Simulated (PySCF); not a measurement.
**Question.** Write Cartesian coordinates for `S1C=CCCC1` as optimised with PBE0-D3(BJ)/def2-SVP.

**Answer.** 
```
atom  x, y, z in Å
C1     1.4674    0.0153    0.2644
C2     1.2046    1.3237    0.1327
S3    -0.3574    2.0558   -0.1595
C4    -1.4172    0.6031    0.0916
C5    -0.8376   -0.6543   -0.5384
C6     0.4655   -1.0906    0.1227
H7     2.5014   -0.2704    0.4826
H8     2.0063    2.0641    0.2128
H9    -2.3874    0.8668   -0.3543
H10   -1.5721    0.4643    1.1741
H11   -1.5789   -1.4673   -0.4692
H12   -0.6680   -0.4677   -1.6115
H13    0.9148   -1.9084   -0.4663
H14    0.2576   -1.5332    1.1154
```

Any rigid rotation of these coordinates is as good. Atoms count from 1 in this order. The 6-membered ring C1–C2–S3–C4–C5–C6 has internal angles of 99.4° to 126.8° (sum 690°, against 720° for a flat polygon); it is puckered, 0.21 Å rms from its mean plane, widest ring torsion 65°. The C–C distances run from 1.341 Å (C1=C2, drawn double) to 1.525 Å (C5–C6, drawn single), a spread of 0.184 Å. The 2 C–S bonds span 1.750 Å (C2–S3, drawn single) to 1.816 Å (S3–C4, drawn single), a spread of 0.066 Å.

Bonds between heavy atoms (Å): C1=C2 1.341, C2–S3 1.750, S3–C4 1.816, C4–C5 1.521, C5–C6 1.525, C1–C6 1.499.

Method: PBE0-D3(BJ)/def2-SVP geometry optimisation, gas phase in PySCF.

Point group: C1 (no symmetry element, even within 0.4 Å). Whether it is a minimum is left open (no frequencies). The numbers are those of one conformer (C1–C2–S3–C4 10°, C2–S3–C4–C5 -42°, S3–C4–C5–C6 65°, C4–C5–C6–C1 -50°).

Timing: the PBE0-D3(BJ)/def2-SVP geometry optimisation behind this (14 atoms in its input) took 46 s of wall time on one thread (processor not recorded).
